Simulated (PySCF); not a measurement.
Choosing a molecule for a target property.

Species are written as SMILES; each is one conformer at its optimised geometry, gas phase, non-relativistic unless stated. Electronic properties by PySCF.

The conformers computed, where there is a choice (atom-mapped SMILES and torsion angles):
- `[F:1][C:2]([F:3])([F:4])[c:5]1[cH:6][cH:7][n:8][n:9]1[CH:10]1[CH2:11][CH2:12]1`: F1–C2–C5–C6 123°, N8–N9–C10–C11 -52°
- `[H]\[N:1]=[CH:2]/[C:3]1=[CH:4]/[CH:5]=[CH:6]\[CH:7]=[CH:8]/[CH:9]=[CH:10]\1`: N1–C2–C3–C4 174°
- `[CH3:1][C:2](=[O:3])[O:4][SiH2:5][N:6]([SiH3:7])[SiH3:8]`: C1–C2–O4–Si5 -179°, C2–O4–Si5–N6 179°, O4–Si5–N6–Si7 1°
- `[H]/[N:1]=[CH:2]/[CH:3]=[C:4]1[CH:5]=[CH:6][CH:7]=[CH:8][CH:9]=[CH:10]1`: N1–C2–C3–C4 1°
- `[CH2:1]=[CH:2]/[CH:3]=[CH:4]\[c:5]1[cH:6][cH:7][n:8][cH:9][cH:10]1`: C1–C2–C3–C4 173°, C3–C4–C5–C6 -41°
- `[H]/[N:9]=[CH:8]\[C:7]1=[CH:10][C:2](=[CH2:1])[CH:3]=[CH:4][CH:5]=[CH:6]1`: C6–C7–C8–N9 -159°

Question: Wanted: HOMO energy between -7.5 eV and -7 eV (PBE0/pcSseg-1) and HOMO–LUMO gap above 4 eV (PBE0/pcSseg-1), at GFN2-xTB geometries. Which candidate meets both?
A. `FC(F)(F)C1=CC=NN1C1CC1` (C7H7F3N2)
B. `CC(=O)O[SiH2]N([SiH3])[SiH3]` (C2H11NO2Si3)
C. `C1(=C/C=N/[H])C=CC=CC=C1` (C9H9N)
D. `CC1=C2C=CC=CN2C=C1` (C9H9N)
E. `C1/C=C\C=C/C=C\C=1\C=N/[H]` (C9H9N)
F. `FF` (F2)

Answer: A. Computed values:
```
                                   species  HOMO energy  HOMO–LUMO gap
                                   FF (F2)    -11.67 eV        7.90 eV
CC(=O)O[SiH2]N([SiH3])[SiH3] (C2H11NO2Si3)     -7.63 eV        7.48 eV
         FC(F)(F)C1=CC=NN1C1CC1 (C7H7F3N2)     -7.36 eV        6.91 eV
        C1/C=C\C=C/C=C\C=1\C=N/[H] (C9H9N)     -6.73 eV        5.04 eV
          C1(=C/C=N/[H])C=CC=CC=C1 (C9H9N)     -5.60 eV        3.60 eV
                CC1=C2C=CC=CN2C=C1 (C9H9N)     -5.29 eV        4.60 eV
```

Question: Wanted: smallest rotational constant between 0.56 GHz and 0.7 GHz (GFN2-xTB) and dipole moment below 2.2 D (PBE0/pcSseg-1), at GFN2-xTB geometries. Which candidate meets both?
A. `C=C/C=C\c1ccncc1` (C9H9N)
B. `[H]/N=C\C1=CC(=C)C=CC=C1` (C9H9N)
C. `CC(=O)O[SiH2]N([SiH3])[SiH3]` (C2H11NO2Si3)
D. `FC(c1n(C2CC2)ncc1)(F)F` (C7H7F3N2)
E. `[H]\N=C/C1=C/C=C\C=C/C=C\1` (C9H9N)
F. `FF` (F2)

Answer: D. Computed values:
```
                                   species  smallest rotational constant  dipole moment
CC(=O)O[SiH2]N([SiH3])[SiH3] (C2H11NO2Si3)                     0.531 GHz         1.95 D
         FC(c1n(C2CC2)ncc1)(F)F (C7H7F3N2)                     0.598 GHz         1.03 D
                  C=C/C=C\c1ccncc1 (C9H9N)                     0.664 GHz         2.53 D
          [H]/N=C\C1=CC(=C)C=CC=C1 (C9H9N)                     0.741 GHz         2.72 D
        [H]\N=C/C1=C/C=C\C=C/C=C\1 (C9H9N)                     0.871 GHz         3.06 D
                                   FF (F2)                    27.012 GHz         0.00 D
```

Timing: 8 timed runs behind this (PBE0/pcSseg-1 NMR shielding; inputs of 2 to 19 atoms) needed 0.7 to 72 s of wall time each (median 45 s), on one thread of Arm Neoverse V2 (where recorded). Some hosts were shared, so the times are rough.
